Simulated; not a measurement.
System: rock-salt YN. Method: BLYP (PAW).

Run with plane-wave cutoff 520 eV, 12×12×12 k mesh, Fermi–Dirac smearing 0.01 eV, scalar-relativistic PAW data made under PBE.

The cell has the measured lattice: a = 4.8770 Å, b = 4.8770 Å, c = 4.8770 Å, α = 90.00°, β = 90.00°, γ = 90.00°.

Problem. Predict the band gap, smallest direct gap on the k points sampled and direct gap at Γ.

Solution. 
- band gap = 0.33 eV
- smallest direct gap on the k points sampled = 0.69 eV
- direct gap at Γ = 3.16 eV

Note: cell and atoms aren't relaxed at this level (pressure 7.9 GPa).

Spin–orbit coupling is not included.

Computed values are for the static lattice.

The program is an electronic-structure code.
